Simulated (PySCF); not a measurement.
Work out the structure from these simulated measurements.

Formula: C3H7NO2.

- NMR, other nuclei: isotropic shieldings of nuclei other than C and H, by class: -164 (1 N), -336 (2 O) ppm [GIAO B3LYP/pcSseg-2]
- Rotational structure: rotational constants A, B, C: 6.615, 2.425, 2.286 GHz [PBE0-D3(BJ)/def2-SVP]
- Dipole: 3.77 D [B3LYP/def2-SVPD]
- Triplet: lowest triplet excitation (Tamm–Dancoff): 3.74 eV [TDA B3LYP/def2-SVPD]
- 1H NMR: chemical shifts (computed TMS as zero) by class: 4.12 (2 H), 1.97 (2 H), 0.95 (3 H) ppm [GIAO B3LYP/pcSseg-2]
- Polarisability: 55.2 au [B3LYP/def2-SVPD]
- UV, first state: lowest singlet excitation: 4.28 eV (290 nm, f = 0.000) [TDDFT B3LYP/def2-SVPD]
- 13C NMR: chemical shifts (computed TMS as zero) by class: 80.8 (1 C), 24.5 (1 C), 13.0 (1 C) ppm [GIAO B3LYP/pcSseg-2]

Gas-phase values; electronic properties from PySCF, density fitting. Levels stand in brackets. Geometry: PBE0-D3(BJ)/def2-SVP, one conformer, isolated molecule. Each NMR value is the plain mean over a class of atoms that symmetry, rotation or inversion makes alike.

Question: Propose a structure and show how it fits.

Answer: Numbering: `[CH3:1][CH2:2][CH2:3][N+:4](=[O:5])[O-:6]`. 3 carbons fall into 3 classes; from least to most shielded: sp3 carbon bound to nitrogen [C3] (80.8 ppm), chain CH2 carbon [C2] (24.5 ppm), methyl carbon [C1] (13.0 ppm). Hydrogen classes from least to most shielded: 2 H on an sp3 carbon bound to nitrogen, C3 (4.12 ppm), 2 H on a chain CH2 carbon, C2 (1.97 ppm, a mean of values up to 1.1 ppm apart in this geometry), 3 H on a methyl carbon, C1 (0.95 ppm). The other shieldings belong to: -164 ppm, nitro nitrogen [N4]; -336 ppm, nitro oxygen [O5/O6]. S1 is mainly HOMO→LUMO (weight 0.98); the largest Löwdin shares of the orbital it empties are 0.57 on a nitro oxygen, 0.29 on a nitro oxygen and 0.05 on the nitro nitrogen, of the orbital it fills 0.37 on the nitro nitrogen and 0.28 on each of 2 atoms of one kind (nitro oxygen). The optimised geometry has point group C1 and is an asymmetric top. Structure: `CCC[N+](=O)[O-]`. Computed isomers that give other values at the same levels: `COCC(N)=O` (lowest singlet excitation: 5.75 eV (216 nm, f = 0.000)); `CC(C)[N+](=O)[O-]` (rotational constant A: 5.192 GHz; this holds for the one conformer computed). The assignments are read from this structure; whether some other isomer fits the data as well wasn't checked.

The values belong to the conformer `[CH3:1][CH2:2][CH2:3][N+:4](=[O:5])[O-:6]`: C1–C2–C3–N4 65°, C2–C3–N4–O5 35°.

Wall times with 13 atoms in the input: B3LYP/pcSseg-2 NMR shielding, 32 s; PBE0-D3(BJ)/def2-SVP geometry optimisation (2 runs), 36 to 59 s each; TDDFT B3LYP/def2-SVPD (2 runs), 94 s to 1.7 min each. They ran on one thread of Intel Xeon 6975P-C or Intel Xeon Platinum 8259CL (where recorded). The times give a sense of scale, and aren't a controlled comparison. Some hosts were shared, so the times are rough.
